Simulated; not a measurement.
# Rock-salt MgSe

The numbers are results of G0W0@PBEsol+SOC (hard PAW, contour deformation, complete-basis limit, spin–orbit shift from PBEsol), not measurements.

Run with largest k mesh 10×10×10 (not extrapolated in the mesh).

Cell: measured lattice: a = 5.451 Å, b = 5.451 Å, c = 5.451 Å, α = 90.00°, β = 90.00°, γ = 90.00°.

```
Property   Result
--------  -------
band gap  3.05 eV
```

Note: spin–orbit coupling enters as the shift of the gap found with a semilocal functional; cell and atoms aren't relaxed at this level.

Static lattice: no zero-point or thermal effects.

The program is a quantum-chemistry and plane-wave code.
